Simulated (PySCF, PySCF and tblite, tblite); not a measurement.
# cyclopentanol (C₅H₁₀O): a scan of pseudorotation, part 4 of 4

PySCF and tblite. Atoms count from 0. Earlier steps stand in the parts before.

## 18. Couplings, coordinate held at 288: B3LYP/6-31G*+pcJ-1

The job: settings as JSON, then the geometry in Å.

```
{"job": {"kind": "j", "xc": "B3LYP", "basis": {"default": "6-31G*", "H": "pcJ-1"}, "nuclei": ["H"], "every": 4, "pop": false}, "charge": 0, "multiplicity": 1}
O     -2.178895    -0.853584     0.517725
C     -0.801516    -0.587951     0.540644
C     -0.057565    -0.969300    -0.744685
C      1.282035    -0.251512    -0.606521
C      0.972653     1.051755     0.155979
C     -0.450527     0.898770     0.710790
H     -2.570451    -0.373653    -0.222162
H     -0.416471    -1.170278     1.383243
H     -0.612509    -0.583988    -1.604267
H      0.048607    -2.046308    -0.859507
H      1.968037    -0.869665    -0.026470
H      1.742331    -0.058728    -1.574446
H      1.035027     1.915499    -0.505713
H      1.691222     1.202778     0.960315
H     -0.531020     1.217905     1.747964
H     -1.156812     1.490520     0.123574
```

What it wrote:

```text
coarse grid: 12720 points
cycle   1  E = -271.7184519287  dE =  6.802e-01  |g| = 7.205e-01  |ddm| = 3.215e+00
cycle   2  E = -271.6387457281  dE =  7.971e-02  |g| = 9.746e-01  |ddm| = 1.444e+00
cycle   3  E = -271.8288615325  dE = -1.901e-01  |g| = 7.753e-02  |ddm| = 8.755e-01
cycle   4  E = -271.8297980119  dE = -9.365e-04  |g| = 4.038e-02  |ddm| = 9.636e-02
cycle   5  E = -271.8301766834  dE = -3.787e-04  |g| = 5.960e-03  |ddm| = 4.211e-02
cycle   6  E = -271.8301845104  dE = -7.827e-06  |g| = 1.119e-03  |ddm| = 7.229e-03
final grid: 120968 points
cycle   7  E = -271.7823074245  dE = -4.792e-05  |g| = 7.149e-03  |ddm| = 2.788e-02
cycle   8  E = -271.7822977803  dE =  9.644e-06  |g| = 9.508e-03  |ddm| = 1.508e-02
cycle   9  E = -271.7823206729  dE = -2.289e-05  |g| = 7.830e-04  |ddm| = 9.066e-03
cycle  10  E = -271.7823207721  dE = -9.921e-08  |g| = 3.094e-04  |ddm| = 8.629e-04
cycle  11  E = -271.7823207891  dE = -1.705e-08  |g| = 3.717e-05  |ddm| = 2.489e-04
cycle  12  E = -271.7823207894  dE = -3.013e-10  |g| = 6.007e-06  |ddm| = 4.355e-05
converged SCF energy = -271.7823207894

Indirect spin-spin couplings (Hz)
  i      j    bonds     total        FC       PSO       DSO        SD
  6 H    7 H    3     15.522    16.908     3.088    -4.473         -
  6 H    8 H    4      0.492    -0.173    -1.430     2.095         -
  6 H    9 H    4     -0.458    -0.107     0.748    -1.098         -
  6 H   10 H    5     -0.386     0.088     1.079    -1.553         -
  6 H   11 H    5     -0.366    -0.109     0.638    -0.895         -
  6 H   12 H    5     -0.206    -0.056     0.378    -0.528         -
  6 H   13 H    5     -0.390     0.054     1.036    -1.480         -
  6 H   14 H    4     -0.510    -0.087     0.900    -1.323         -
  6 H   15 H    4      0.512    -0.170    -1.481     2.163         -
  7 H    8 H    3      9.855    10.781     1.748    -2.674         -
  7 H    9 H    3      6.123     6.006    -0.024     0.140         -
  7 H   10 H    4      0.228    -0.057    -0.602     0.887         -
  7 H   11 H    4     -1.101    -0.560     1.250    -1.792         -
  7 H   12 H    4     -1.272    -0.693     1.325    -1.905         -
  7 H   13 H    4     -0.155    -0.142     0.029    -0.042         -
  7 H   14 H    3      7.935     7.764    -0.146     0.317         -
  7 H   15 H    3      9.346    10.235     1.706    -2.595         -
  8 H    9 H    2    -12.357   -12.101     1.774    -2.031         -
  8 H   10 H    3     13.050    13.915     1.748    -2.613         -
  8 H   11 H    3      9.109     9.022    -0.082     0.170         -
  8 H   12 H    4     -0.280    -0.229     0.045    -0.096         -
  8 H   13 H    4     -1.176    -0.579     1.346    -1.942         -
  8 H   14 H    4     -0.820    -0.230     1.285    -1.876         -
  8 H   15 H    4      0.456     0.163    -0.623     0.915         -
  9 H   10 H    3      7.961     7.858    -0.054     0.157         -
  9 H   11 H    3      0.209     0.566     0.790    -1.147         -
  9 H   12 H    4     -1.232    -0.655     1.315    -1.891         -
  9 H   14 H    4      0.707     1.275     1.327    -1.895         -
  9 H   15 H    4     -0.943    -0.363     1.262    -1.841         -
 10 H   11 H    2    -13.733   -13.391     1.896    -2.237         -
 10 H   12 H    3      8.051     8.810     1.559    -2.318         -
 10 H   13 H    3     13.228    13.000    -0.318     0.546         -
 10 H   14 H    4     -0.556    -0.213     0.726    -1.069         -
 10 H   15 H    4     -1.113    -0.504     1.375    -1.984         -
 11 H   12 H    3     11.846    11.663    -0.188     0.371         -
 11 H   13 H    3      1.619     2.169     1.153    -1.703         -
 11 H   14 H    4     -1.105    -0.515     1.378    -1.968         -
 11 H   15 H    4     -0.367    -0.031     0.702    -1.037         -
 12 H   13 H    2    -14.328   -13.996     1.896    -2.227         -
 12 H   14 H    3      1.773     2.313     1.124    -1.665         -
 12 H   15 H    3     13.899    13.666    -0.373     0.606         -
 13 H   14 H    3     11.209    11.032    -0.214     0.390         -
 13 H   15 H    3      8.500     9.251     1.524    -2.274         -
 14 H   15 H    2    -13.546   -13.308     1.762    -1.999         -
```

Wall time 19 s (1 thread of Intel Xeon at 2.80GHz, shared host); peak memory 0.89 GiB.

In short: HOMO -6.92 eV, LUMO 1.12 eV; dipole 1.56 D.

## 19. The scan in numbers

The job: settings as JSON, then the geometry in Å.

```
{"job": {"smiles": "OC1CCCC1", "charge": 0, "mult": 1, "motion": "pseudorotation", "what": "5-membered ring", "atoms": [1, 2, 3, 4, 5], "ring": [1, 2, 3, 4, 5], "study": "scan", "drives": [{"terms": [["phase", [1, 2, 3, 4, 5], 1]], "values": [0, 18, 36, 54, 72, 90, 108, 126, 144, 162, 180, 198, 216, 234, 252, 270, 288, 306, 324, 342], "periodic": true}], "seed": 481, "jobs": [{"kind": "nmr", "xc": "PBE0", "basis": "pcSseg-1", "every": 2}, {"kind": "j", "xc": "B3LYP", "basis": {"default": "6-31G*", "H": "pcJ-1"}, "nuclei": ["H"], "every": 4}], "xc": "PBE0", "basis": "pcSseg-1", "kind": "scan"}, "charge": 0, "multiplicity": 1}
O     -2.230845    -0.201242    -0.005334
C     -0.955409    -0.491122     0.517237
C     -0.027945    -1.159500    -0.525511
C      1.249655    -0.317005    -0.564722
C      0.784501     1.075184    -0.145510
C     -0.203360     0.773886     0.978908
H     -2.124350     0.414355    -0.739932
H     -1.160168    -1.156949     1.359074
H     -0.527553    -1.142200    -1.496177
H      0.175297    -2.199497    -0.278184
H      1.969035    -0.694959     0.163054
H      1.719983    -0.326130    -1.546971
H      0.278377     1.568705    -0.978157
H      1.605096     1.712435     0.180041
H      0.339332     0.562967     1.900405
H     -0.899246     1.590015     1.170368
```

What it wrote:

```text
coordinate    xTB      DFT (kcal/mol)
     0.00    0.035    0.490
    18.00    0.001        -
    35.90    0.138    0.000
    53.90    0.360        -
    72.00    0.498    0.007
    90.00    0.531        -
   108.00    0.498    0.003
   126.10    0.361        -
   144.10    0.139    0.001
   162.00    0.000        -
   180.00    0.034    0.499
   197.90    0.162        -
   216.00    0.310    0.506
   234.00    0.438        -
   252.00    0.528    0.189
   270.00    0.571        -
   288.00    0.531    0.241
   306.00    0.438        -
   324.00    0.315    0.471
   342.00    0.164        -
```

Shieldings (ppm) of atoms that vary much, hydrogens weighed ten times:

```
coordinate (°)  DFT energy (kcal/mol)     O0     H9    H14     H6     H8
           0.0                   0.49  250.4  29.18  29.78  31.67  30.63
          35.9                   0.00  251.9  29.43  30.26  31.16  30.17
          72.0                   0.01  265.4  29.92  30.23  31.18  29.94
         108.0                   0.00  265.9  30.24  29.92  31.18  29.95
         144.1                   0.00  252.1  30.27  29.43  31.17  29.96
         180.0                   0.50  250.6  29.77  29.19  31.65  30.13
         216.0                   0.51  264.7  29.39  29.54  32.07  30.51
         252.0                   0.19  273.4  29.51  29.68  32.18  30.69
         288.0                   0.24  272.7  29.67  29.50  32.19  30.74
         324.0                   0.47  265.2  29.56  29.39  32.07  30.78
```

Couplings (Hz) that vary most:

```
coordinate (°)  H9–H11  H13–H15  H12–H14  H10–H12  H8–H10  H11–H13
           0.0     0.2      0.2     13.2     13.0    12.9      0.5
          72.0     8.0      0.3     13.4      8.2     2.3      2.0
         144.1    14.3      8.4      1.6      0.2     0.4     12.6
         216.0     8.2     13.6      0.5      0.2     2.0     12.5
         288.0     0.2      8.5      1.8      8.1    13.1      1.6
```

## 20. Summary of results

The summary covers parts 1 to 4.

```
                   quantity                        value
energy range along the scan  DFT 0.51, xTB 0.57 kcal/mol
             range of σ(O0)           250.4 to 273.4 ppm
```

In words: The coupling H9–H11 swings from 0.2 to 14.3 Hz along the coordinate. The DFT energy changes by 0.51 kcal/mol over the points computed, against kT of 0.59 kcal/mol at 298 K, so the motion is nearly free over this range.
